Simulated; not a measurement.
Hexagonal-diamond C (model structure): properties by level of theory

```
level (code)     equilibrium lattice constant a (Å)  lattice parameter c (Å)
---------------  ----------------------------------  -----------------------
LDA                                  2.483                    4.136
PBEsol                          (withheld)                    4.161
PBE-D4                               2.501                    4.164
rVV10                                2.521               (withheld)
HSE06                                2.493                    4.150
```

**Question.** What belongs in the gaps?

**Answer.** 
- PBEsol, equilibrium lattice constant a (Å): 2.499
- rVV10, lattice parameter c (Å): 4.196

The program's density-functional and Hartree–Fock values are scalar-relativistic unless marked +SOC, with PAW data made under PBE.

Computed values are for the static lattice.

A model structure was made by putting elements into a prototype or built by hand; it is no filed structure, need not be a known phase, and can be a saddle point held by its symmetry.
